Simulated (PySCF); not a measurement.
Gas-phase reaction: 2 HCN + 2 CH3 ⇌ N2 + C4H8 (1-butene)

Energies from PySCF (xtb for GFN2), thermal terms from the rigid-rotor harmonic-oscillator model, ideal gas at 1 bar. Table values come from the NASA 1993 polynomials. † marks an energy on the PBE0/def2-TZVP geometry and frequencies; other levels use their own. 6-31G* has spherical d functions here. Open shells (unrestricted): CH3 (multiplicity 2); the rest are closed-shell singlets. GFN2 has no spin-polarisation term. B3LYP is the form with VWN-RPA correlation.

Levels: a) GFN2-xTB; b) BLYP/def2-TZVP†; c) LDA/def2-TZVP†; d) HF/6-31G*; e) B3LYP/def2-TZVP†.

Question: Order the levels by the distance of their ΔH°(298 K) from the table for this reaction, closest first.

Answer: a (-11 kJ), e (+50 kJ), b (+76 kJ), c (-117 kJ), d (+139 kJ)

The table gives -564 kJ. The order holds for this reaction alone, and for the 1993 entries, some of which have been revised since.
